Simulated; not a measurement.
C₂H₄ClNO (`C/N=C(/O)Cl`) from Hartree–Fock to CCSD(T)

```xyz
9

C     0.968    0.589    0.727
N    -0.163    0.520   -0.152
C    -0.692   -0.547   -0.514
O    -1.745   -0.609   -1.332
Cl   -0.216   -2.162   -0.066
H     0.699    1.170    1.612
H     1.779    1.124    0.226
H     1.334   -0.392    1.045
H    -1.964    0.309   -1.546
```

The species carries charge 0 and has multiplicity 1. The structure was optimised at the PBE0-D4/def2-TZVP level. It is one conformer, not always the lowest. Frozen core, restricted reference. CBS rows extrapolate triple and quadruple zeta; past MP2 they add the triple-zeta difference.

```
     basis     HF (Eh)  MP2 corr.
  def2-SVP  -666.55490   -0.75566
def2-TZVPP  -666.95850   -0.96057
def2-QZVPP  -666.98067   -1.03494
```

(1) Estimate the CCSD correlation energy and the (T) correction in each basis where they were run (hartree).

Results:

(1) 
```
     basis  CCSD corr.       (T)
  def2-SVP    -0.79191  -0.02483
def2-TZVPP    -0.98979  -0.04427
 CBS(def2)    -1.11925     as TZ
```

Wall-clock times of runs on this molecule (9 atoms): PBE0-D4/def2-SVP single point, 1.5 s; CCSD(T)/def2-SVP single point, 6.5 s; PBE0-D4/def2-TZVP relaxation, 40 s; CCSD(T)/def2-TZVPP single point, 3.2 min. They ran on 2 threads of Arm Neoverse V2. The hosts were shared with other jobs. The program was a development build.
